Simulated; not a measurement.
in.yaml

```yaml
crystal:
  periodic: [false, false, false]
  atoms:
    - {symbol: Si, position_ang: [0.000000, 0.000000, 0.000000]}
    - {symbol: Si, position_ang: [0.000000, 0.000000, 1.809000]}
basis:
  gaussian: {orbitals: aug-cc-pVTZ}
magnetization: {spin_polarized: false, initial_magnetization: 2}
correlation: {method: ccsdtq, electrons: all}
```

```sh
$ dft run in.yaml --threads 1 --pin off --events-out ev --progress --plain --max-ram 2393MiB
```

Problem. How does this run end?

Solution. Out of memory. The input was made wrong on purpose (too large for memory), so the run isn't a sound calculation of what was asked.
```
1086 factors; integrals over basis functions are off by at most 2.1e-7 eV
mean field evaluation 1: about -15719.1918 eV, gradient 7.8e0 eV
mean field evaluation 2: about -15719.5513 eV, gradient 7.5e0 eV
mean field evaluation 4: about -15719.8384 eV, gradient 6.5e-1 eV
mean field evaluation 8: about -15719.8432 eV, gradient 1.7e-1 eV
mean field evaluation 16: about -15719.8434 eV, gradient 1.8e-6 eV
mean field evaluation 32: about -15719.8434 eV, gradient 1.7e-4 eV
mean field evaluation 64: about -15719.8402 eV, gradient 9.0e-2 eV
mean field evaluation 96: about -15719.5700 eV, gradient 2.8e-6 eV
mean field evaluation 128: about -15719.5691 eV, gradient 2.9e-1 eV
mean field evaluation 160: about -15719.8434 eV, gradient 1.1e-2 eV
mean field evaluation 192: about -15719.5700 eV, gradient 1.6e-6 eV
mean field evaluation 224: about -15717.8283 eV, gradient 2.6e-4 eV
mean field -15719.84342040 eV, -577.6935904070 hartree, gradient 1.8e-6 eV, S^2 2.000000; 12 other end points of the search recorded, 0 dependent functions left out
mean field evaluation 256: about -15719.9799 eV, gradient 1.3e0 eV
mean field evaluation 288: about -15719.6630 eV, gradient 2.1e0 eV
mean field evaluation 320: about -15720.0172 eV, gradient 1.7e-1 eV
determinant -15719.84342040 eV, -577.6935904070 hartree, with singles and doubles -15728.73841199 eV, -578.0204753188 hartree
determinant -15719.56997505 eV, -577.6835414757 hartree, with singles and doubles -15728.04822089 eV, -577.9951112638 hartree
determinant -15717.82827855 eV, -577.6195353101 hartree, with singles and doubles -15726.48534731 eV, -577.9376767189 hartree
reference -15719.84342040 eV, -577.6935904070 hartree; 15, 13 occupied and 85, 87 virtual orbitals, 1086 factors
Error: with its amplitudes the run needs 4182.03 GiB of memory by its plan, which may be too low or too high, and 2.33 GiB are given
refused for memory
```

Cost: a run of the CCSDTQ/aug-cc-pVTZ calculation behind this (2 atoms in its input) lasted 23 s of wall time on one thread of Arm Neoverse V2. The host was shared, so the time is rough. The program was a development build.
